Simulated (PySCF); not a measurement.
Gas-phase reaction: CH₃COOH ⇌ CH₃CHO (ethanal) + O

Method: PySCF energies plus ideal-gas RRHO corrections (1 bar). 'Table' is the NASA 1993 thermochemical table (part measured, part estimated). † marks an energy on the PBE0/def2-TZVP geometry and frequencies; other levels use their own. MP2 and CCSD(T) freeze the core. 6-31G* has spherical d functions here. Open shells (unrestricted): O (multiplicity 3); the rest are closed-shell singlets. Spin-orbit splitting is ignored; it lowers the true energy and changes the entropy of O. MP2 isn't extrapolated to the basis-set limit. CCSD(T) isn't extrapolated to the basis-set limit.

Levels: a) r2SCAN/def2-TZVP†; b) PBE/def2-TZVP†; c) MP2/def2-TZVPP†; d) CCSD(T)/def2-SVP†; e) HF/6-31G*.

Task: Order the levels by the distance of their ΔH°(298 K) from the table for this reaction, closest first.

Result: a (+5 kJ), c (+16 kJ), b (+28 kJ), d (-41 kJ), e (-238 kJ)

The table gives 515 kJ. The order holds for this reaction alone, and for the 1993 entries, some of which have been revised since.
